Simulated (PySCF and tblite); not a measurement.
Results of a calculation; reference values are marked as such.
System: C5H11N, numbered as in [CH3:1][N:2]1[CH2:3][C:4]1([CH3:5])[CH3:6].

Motion: pyramidal inversion at N2. GFN2-xTB gives an electronic barrier of 13.8 kcal/mol.

(1) What does PBE0/pcSseg-1 + D3(BJ), IEF-PCM methanol give on GFN2-xTB geometries?

Programs: tblite and PySCF.

## Answers

(1) A barrier of 17.0 kcal/mol, 3.2 above the tight-binding barrier (from unrounded values) and, with GFN2-xTB thermal terms, ΔG‡(298 K) = 15.8 kcal/mol and k = 18 s⁻¹ (1 equivalent path).

The calculation behind this (17 atoms in its input) took 40 s of wall time on one thread of Intel Xeon Platinum 8488C, with a peak memory of 0.85 GiB. The host was shared with other jobs.
